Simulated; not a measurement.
Species: CHN (charge 0, triplet). 
Coordinates optimised at B3LYP-D3(BJ)/def2-TZVP:
```xyz
3

C      0.6912    -0.0186    -0.2910
N     -0.4197     0.0623     0.2877
H     -1.2095    -0.3247    -0.2675
```
Charge 0, spin multiplicity 3.

Basis-set convergence of Hartree-Fock and CCSD(T) correlation energies (hartree) with the program. Frozen core in correlated methods unless marked; unrestricted references for open shells; no spin-orbit coupling. Non-relativistic.

```tsv
basis	functions	E(HF)	E(corr, CCSD(T))
cc-pVDZ	33	-92.73285	-0.26541
cc-pVTZ	74	-92.75669	-0.32364
cc-pVQZ	140	___	___
```

### Question
What belongs in the gaps?

### Answer

- cc-pVQZ, E(HF): -92.76351
- cc-pVQZ, E(corr, CCSD(T)): -0.34215
